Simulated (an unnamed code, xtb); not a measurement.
## C3H7O2+: 9 structures ranked

9 gas-phase structures of C3H7O2+, found in a search over its isomers (lower ones may exist). Each was relaxed with GFN2-xTB; where two conformers were screened, the lower at r2SCAN-D4/def2-SVP//GFN2-xTB is listed:

A. `C[CH+]OCO`, a singlet
B. `CC[C+](O)O`, a singlet
C. `C[C+](O)CO`, a singlet
D. `CCO[CH+]O`, a singlet
E. `CO[C+](C)O`, a singlet
F. `C1C[OH+]CO1`, a singlet
G. `CO[CH+]OC`, a singlet
H. `O[CH+]CCO`, a singlet
I. a singlet given by its coordinates

I (Å):

```xyz
12

C    -1.5983   -0.2835   -0.1146
C     0.4453   -1.3306    1.2271
C     1.3891   -0.2474    1.2521
O    -1.0970   -0.6047    1.2020
O     0.3742   -2.4778    1.2423
H    -2.6056    0.1173   -0.0048
H    -0.9587    0.4869   -0.5402
H    -1.6172   -1.1603   -0.7630
H    -1.7160   -1.2386    1.6182
H     1.1249    0.4802    2.0219
H     2.3855   -0.6497    1.4394
H     1.3980    0.2849    0.2988
```

Close contacts (Å): C1–O4 1.45, C2–C3 1.44, C2–O4 1.70, C2–O5 1.15, C1–H6 1.09, C1–H7 1.09, C1–H8 1.09, C3–H10 1.09, C3–H11 1.09, C3–H12 1.09, O4–H9 0.98.

Which do you expect lowest at r2SCAN-D4/def2-SVP//GFN2-xTB, and how would the others follow?

Calculated order at r2SCAN-D4/def2-SVP//GFN2-xTB: B (0.0), E (3.9), C (13.6), D (15.1), H (21.3), G (24.0), A (26.2), I (28.3), F (42.9) kcal/mol.

Energies above the lowest of each column, in kcal/mol; the last columns are at r2SCAN-D4/def2-SVP geometries and were run for some of them only (a dash: not run or not comparable):

| structure | GFN2-xTB | HF/STO-3G | r2SCAN-D4/def2-SVP//GFN2-xTB | r2SCAN-D4/def2-SVP | CCSD(T)/def2-SVP + ΔMP2/def2-TZVPP |
| --- | --- | --- | --- | --- | --- |
| B | 2.2 | 5.2 | 0.0 | 0.0 | 0.0 |
| E | 0.0 | 0.0 | 3.9 | 4.9 | 4.2 |
| C | 16.0 | 21.0 | 13.6 | 14.5 | – |
| D | 14.5 | 12.0 | 15.1 | 15.4 | – |
| H | 25.6 | 20.6 | 21.3 | – | – |
| G | 14.4 | 10.1 | 24.0 | – | – |
| A | 24.1 | 25.9 | 26.2 | – | – |
| I | 28.8 | 25.5 | 28.3 | – | – |
| F | 27.3 | 1.7 | 42.9 | – | – |

CCSD(T)/def2-SVP + ΔMP2/def2-TZVPP puts B lowest of those it was run on; GFN2-xTB picks E, HF/STO-3G picks E. Some further structures that were screened fall inside this span and aren't listed. Flexible structures stand in one conformer each, not always the lowest. Frequencies (r2SCAN-D4/def2-SVP) were run for B, E alone. ΔMP2 is the change of the MP2 energy from the smaller to the larger basis.

Over these structures GFN2-xTB departs from r2SCAN-D4/def2-SVP//GFN2-xTB by 4.8 kcal/mol on average once a common shift is removed. The r2SCAN-D4/def2-SVP//GFN2-xTB energy: about 2.7 s on a shared host (unnamed code, xtb 6.7.1).

Hardware for the timed runs behind this: 2 threads of Intel Xeon at 2.5 GHz (Skylake/Cascade Lake). The machines were shared, and the unnamed code was a development build.
